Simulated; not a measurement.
TiRe: from a trial structure to a relaxed crystal

The calculation used DFT PBE, scalar-relativistic, plane waves, PAW. Cutoff 420 eV, Γ-centred k mesh, Gaussian smearing, no spin polarisation in the final step.

TiRe was placed on the sites of a reported FeO cell (R-3m, No. 166), with Ti in place of Fe, Re in place of O, at a guessed volume.

```
CELL_PARAMETERS angstrom
1.76190 1.01723 2.92062
-1.76190 1.01723 2.92062
0.00000 -2.03446 2.92062
ATOMIC_POSITIONS crystal
Ti 0.00000 0.00000 0.00000
Re 0.50000 0.50000 0.50000
```

Cell and atoms relax at zero pressure; the relaxation can't lower the symmetry of the start. After a coarse first stage the cell is made exact in the group found at 0.06 Å.

Energies over the elements count from the elements' standard structures at the same level, with no empirical corrections.

**Question.** Describe the relaxed structure.

**Answer.** It keeps R-3m (No. 166), but not the shape of the type it started on. The result has the CuPt (L1_1) structure. Conventional cell: a = 2.953 Å, c = 12.401 Å. Around Ti lie 6 Re at 2.68 Å and 6 Ti at 2.95 Å; Re has 6 Ti at 2.68 Å and 6 Re at 2.95 Å.

```cif
data_structure
_symmetry_space_group_name_H-M 'R-3m:H'
_symmetry_Int_Tables_number 166
_cell_length_a 2.9532
_cell_length_b 2.9532
_cell_length_c 12.4013
_cell_angle_alpha 90.000
_cell_angle_beta 90.000
_cell_angle_gamma 120.000
_cell_volume 93.67
loop_
_atom_site_label
_atom_site_type_symbol
_atom_site_symmetry_multiplicity
_atom_site_Wyckoff_symbol
_atom_site_fract_x
_atom_site_fract_y
_atom_site_fract_z
_atom_site_occupancy
Ti1 Ti 3 a 0.00000 0.00000 0.00000 1
Re1 Re 3 b 0.66667 0.33333 0.83333 1
```

**Question.** What are its volume, energy, density and gap?

**Answer.** The volume per atom is 15.61 Å³ and the density is 12.45 g/cm³. The energy over the elements is -0.04 eV/atom and the gap on the 24×24×24 mesh is 0 eV (a metal).

The final run used a 24×24×24 mesh on its 2-atom cell and 0.10 eV smearing. The k mesh leaves about 4 meV/atom of noise in metals. Spin–orbit coupling is left out. Symmetry constrained the relaxation, so the result can be a saddle point. The steps took of the order of 90 core-seconds in all.

Cost: 3 runs of about 1.5 core-minutes in all, on Intel Xeon 6975P-C (Granite Rapids) (shared hosts).